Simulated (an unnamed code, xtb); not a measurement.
Two isomers of C5H6O

Structure X: `CC1=CCC1=O`, a singlet. Structure Y: `CC1=CC(=O)C1`, a singlet. Both are isolated molecules in the gas phase, relaxed with r2SCAN-D4/def2-SVP.

Runs give these differences E(Y) − E(X): GFN2-xTB −1.32 kcal/mol; HF/STO-3G +0.80 kcal/mol (at GFN2-xTB geometries); r2SCAN-D4/def2-SVP//GFN2-xTB +0.03 kcal/mol.

Estimate which is lower in electronic energy at CCSD(T)/def2-SVP + ΔMP2/def2-TZVPP, and by roughly how much.

Too close to call at this level: CCSD(T)/def2-SVP + ΔMP2/def2-TZVPP gives E(Y) − E(X) = −0.58 kcal/mol.

How the difference moves with the method:

```
                             level            geometry  E(Y) − E(X) (kcal/mol)  departure from the last row (kcal/mol)  job, with rough time for the two
                          GFN2-xTB            GFN2-xTB                     −1.32                                   −0.74              optimisation
                         HF/STO-3G            GFN2-xTB                     +0.80                                   +1.38              single point, 0.34 s
      r2SCAN-D4/def2-SVP//GFN2-xTB            GFN2-xTB                     +0.03                                   +0.60               single point, 4.5 s
                r2SCAN-D4/def2-SVP  r2SCAN-D4/def2-SVP                     −1.45                                   −0.87                optimisation, 80 s
                       HF/def2-SVP  r2SCAN-D4/def2-SVP                     −1.03                                   −0.45           part of the CCSD(T) run
                      MP2/def2-SVP  r2SCAN-D4/def2-SVP                     −0.59                                   −0.01           part of the CCSD(T) run
                  CCSD(T)/def2-SVP  r2SCAN-D4/def2-SVP                     −0.51                                   +0.07                      single point
CCSD(T)/def2-SVP + ΔMP2/def2-TZVPP  r2SCAN-D4/def2-SVP                     −0.58                                                        single point, 54 s
```

As drawn, both hold the same kinds of bond in the same numbers.

The largest departure from CCSD(T)/def2-SVP + ΔMP2/def2-TZVPP is that of HF/STO-3G, 1.38 kcal/mol. The last row adds to CCSD(T) the change of the MP2 difference between the two basis sets, here −0.07 kcal/mol.

With thermal terms from frequencies at re-optimised GFN2-xTB minima (ideal gas, soft modes damped towards free rotors, one conformer each, 298.15 K, 1 atm): on the last row, ΔE + ΔZPE = −0.57, ΔH = −0.63, ΔG = −0.42 kcal/mol.

The correlated steps freeze 6 core orbitals. Programs: unnamed code, xtb 6.7.1; the last row on 2 threads of Arm Neoverse V2 on a shared host.
